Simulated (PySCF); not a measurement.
Work out the structure from these simulated measurements.

Formula: C3H4O2.

| Property | Result |
| --- | --- |
| Polarisability | 47.5 au [B3LYP/def2-SVPD] |
| UV, first state | lowest singlet excitation: 5.65 eV (220 nm, f = 0.002) [TDDFT B3LYP/def2-SVPD] |
| Valence photoelectron | vertical ionisation energy: 9.94 eV [ΔSCF B3LYP/def2-SVPD] |
| NMR, other nuclei | isotropic shieldings of nuclei other than C and H, by class: -109 (1 O), 71 (1 O) ppm [GIAO CAM-B3LYP/pcSseg-2] |
| Dipole | 1.72 D [B3LYP/def2-SVPD] |
| Couplings | largest of the computed one-bond spin–spin couplings (means over like bonds): 13C–1H +241.8, 13C–1H +198.9, 13C–1H +175.5, 13C–1H +170.0, 13C–13C +96.3, 17O–13C +39.7, 17O–13C +27.2, 17O–13C +23.2 Hz [B3LYP/pcJ-1] |
| UV, strongest line | among the 10 lowest singlet transitions: S2 at 5.92 eV (209 nm, f = 0.286) [TDDFT B3LYP/def2-SVPD] |
| Triplet | lowest triplet excitation (Tamm–Dancoff): 4.11 eV [TDA B3LYP/def2-SVPD] |
| 13C NMR | chemical shifts (computed TMS as zero) by class: 167.0 (1 C), 153.1 (1 C), 107.2 (1 C) ppm [GIAO CAM-B3LYP/pcSseg-2] |
| Rotational structure | rotational constants A, B, C: 20.938, 3.185, 2.764 GHz [PBE0-D3(BJ)/def2-SVP] |

Electronic properties: PySCF, gas phase, density fitting. Levels stand in brackets. Isolated species at its PBE0-D3(BJ)/def2-SVP geometry (one conformer only). NMR classes are plain means over equivalent atoms (diastereotopic ones count apart unless rotation or inversion swaps them), as if these changed places fast.

Question: Give a SMILES that accounts for the data.

Answer: Numbering: `[CH2:1]=[CH:2][O:3][CH:4]=[O:5]`. Its formula, C3H4O2, gives 2 degrees of unsaturation: 0 rings and 2 π bonds in the structure found. 3 carbons fall into 3 classes; from least to most shielded: ester carbonyl carbon [C4] (167.0 ppm), vinylic carbon bearing oxygen [C2] (153.1 ppm), terminal =CH2 carbon [C1] (107.2 ppm). The other shieldings belong to: -109 ppm, ester carbonyl oxygen [O5]; 71 ppm, ester single-bonded oxygen [O3]. The couplings run between: +241.8 Hz, ester carbonyl carbon [C4] and its hydrogen; +198.9 Hz, vinylic carbon bearing oxygen [C2] and its hydrogen; +175.5 Hz, terminal =CH2 carbon [C1] and its hydrogen; +170.0 Hz, terminal =CH2 carbon [C1] and its hydrogen; +96.3 Hz, terminal =CH2 carbon [C1] and vinylic carbon bearing oxygen [C2]; +39.7 Hz, ester single-bonded oxygen [O3] and ester carbonyl carbon [C4]; +27.2 Hz, ester carbonyl oxygen [O5] and ester carbonyl carbon [C4]; +23.2 Hz, ester single-bonded oxygen [O3] and vinylic carbon bearing oxygen [C2]. S1 is mainly HOMO−1→LUMO (weight 0.93); the largest Löwdin shares of the orbital it empties are 0.68 on the ester carbonyl oxygen, 0.13 on the ester carbonyl carbon, 0.08 on the ester single-bonded oxygen and 0.06 on the formyl hydrogen, of the orbital it fills 0.31 on the ester carbonyl carbon, 0.21 on the ester carbonyl oxygen, 0.16 on the terminal =CH2 carbon and 0.12 on the vinylic carbon bearing oxygen. The first electron is taken from the HOMO, whose largest Löwdin shares are 0.37 on the terminal =CH2 carbon, 0.28 on the vinylic carbon bearing oxygen, 0.18 on the ester single-bonded oxygen and 0.06 on the ester carbonyl oxygen. The optimised geometry has point group Cs and is an asymmetric top. Structure: `C=COC=O`. Computed isomers that give other values at the same levels: `O=C[C@H]1CO1` (rotational constant A: 18.626 GHz; this holds for the one conformer computed); `COC=C=O` (rotational constant A: 13.326 GHz; this holds for the one conformer computed); `C=CC(=O)O` (lowest singlet excitation: 4.77 eV (260 nm, f = 0.000)). The assignments are read from this structure; whether some other isomer fits the data as well wasn't checked.

The values belong to the conformer `[CH2:1]=[CH:2][O:3][CH:4]=[O:5]`: C1–C2–O3–C4 -179°, C2–O3–C4–O5 -1°.

Wall times with 9 atoms in the input: B3LYP/pcJ-1 indirect spin-spin coupling, 23 s; PBE0-D3(BJ)/def2-SVP geometry optimisation (3 runs), 13 to 29 s each; CAM-B3LYP/pcSseg-2 NMR shielding, 25 s; TDDFT B3LYP/def2-SVPD (2 runs), 32 to 50 s each. They ran on one thread (processor not recorded). The times give a sense of scale, and aren't a controlled comparison.
